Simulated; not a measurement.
Relaxing Be₃Co

Method: DFT PBE, scalar-relativistic, plane waves, PAW. Cutoff 420 eV, Γ-centred k mesh, Gaussian smearing, no spin polarisation in the final step.

Be₃Co was placed on the BiF3 (D0_3) structure type (Fm-3m, No. 225), with Co in place of Bi, Be in place of F, at a guessed volume.

```
CELL_PARAMETERS angstrom
0.00000 2.61460 2.61460
2.61460 0.00000 2.61460
2.61460 2.61460 0.00000
ATOMIC_POSITIONS crystal
Be 0.50000 0.50000 0.50000
Be 0.25000 0.25000 0.25000
Be 0.75000 0.75000 0.75000
Co 0.00000 0.00000 0.00000
```

Cell and atoms relax at zero pressure; the relaxation can't lower the symmetry of the start. After a coarse first stage the cell is made exact in the group found at 0.06 Å.

Energies over the elements count from the elements' standard structures at the same level, with no empirical corrections.

Problem. Describe the relaxed structure.

Solution. It keeps Fm-3m (No. 225). The result has the BiF3 (D0_3) structure. Conventional cell: a = 5.105 Å. Around Be on Wyckoff site b (1 atom of the primitive cell) lie 8 Be at 2.21 Å and 6 Co at 2.55 Å; around Be on Wyckoff site c (2 atoms of the primitive cell) lie 4 Be at 2.21 Å, 4 Co at 2.21 Å and 6 Be at 2.55 Å; around Co lie 8 Be at 2.21 Å and 6 Be at 2.55 Å.

```cif
data_structure
_symmetry_space_group_name_H-M 'Fm-3m'
_symmetry_Int_Tables_number 225
_cell_length_a 5.1052
_cell_length_b 5.1052
_cell_length_c 5.1052
_cell_angle_alpha 90.000
_cell_angle_beta 90.000
_cell_angle_gamma 90.000
_cell_volume 133.06
loop_
_atom_site_label
_atom_site_type_symbol
_atom_site_symmetry_multiplicity
_atom_site_Wyckoff_symbol
_atom_site_fract_x
_atom_site_fract_y
_atom_site_fract_z
_atom_site_occupancy
Be1 Be 4 b 0.50000 0.00000 0.00000 1
Be2 Be 8 c 0.25000 0.75000 0.75000 1
Co1 Co 4 a 0.00000 0.00000 0.00000 1
```

Problem. What are its volume, energy, density and gap?

Solution. The volume per atom is 8.32 Å³, the density is 4.29 g/cm³ and the energy over the elements is -0.20 eV/atom. The gap on the 16×16×16 mesh is 0 eV (a metal).

The final run used a 16×16×16 mesh on its 4-atom cell and 0.10 eV smearing. For metals, differences of a few meV/atom aren't resolved. Symmetry constrained the relaxation, so the result can be a saddle point. The steps took roughly 40 core-seconds in all.

Cost: 3 runs of about 0.71 core-minutes in all, on Intel Xeon Platinum 8259CL (Skylake/Cascade Lake) (shared hosts).